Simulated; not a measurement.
in.yaml

```yaml
crystal:
  periodic: [false, false, false]
  atoms:
    - {symbol: Si, position_ang: [-1.584866, -0.010911, 0.003926]}
    - {symbol: Br, position_ang: [0.634735, 0.004370, -0.001572]}
    - {symbol: H, position_ang: [-2.062066, 1.390643, 0.006932]}
    - {symbol: H, position_ang: [-2.044541, -0.718097, 1.220754]}
    - {symbol: H, position_ang: [-2.050590, -0.714937, -1.212434]}
basis:
  gaussian: {orbitals: cc-pVDZ}
magnetization: {spin_polarized: false, initial_magnetization: 2}
hamiltonian: {xc: hf}
scf: {lower_state_search: off}
output: {orbitals: {seedname: orbitals}}
```

```sh
$ dft run in.yaml --threads 1 --pin off --events-out ev --progress --plain --max-ram 2393MiB
```

The program prints:

```
these checks for a lower state are left out or cut short: stability, starts, cluster_reference, orbital_swaps, neighbouring_geometries, increment
626 factors; integrals over basis functions are off by at most 1.0e-3 eV
mean field evaluation 1: about -77900.8569 eV, gradient 9.3e0 eV
mean field evaluation 2: about -77900.8613 eV, gradient 9.3e0 eV
mean field evaluation 4: about -77901.9376 eV, gradient 1.7e0 eV
mean field evaluation 8: about -77902.0038 eV, gradient 4.4e-3 eV
mean field -77902.00381759 eV, -2862.8458364216 hartree, gradient 1.9e-6 eV, S^2 2.000000; 0 other end points of the search recorded, 0 dependent functions left out
reference -77902.00381759 eV, -2862.8458364216 hartree; 27, 25 occupied and 33, 35 virtual orbitals, 626 factors
Total energy: -77902.00381759 eV, -2862.8458364216 hartree
Checks for a lower state left out: stability, starts, cluster_reference, orbital_swaps, neighbouring_geometries, increment
```

Ran on 1 thread of Arm Neoverse V1, shared host: 0.85 s wall, 0.1 GiB peak host memory.
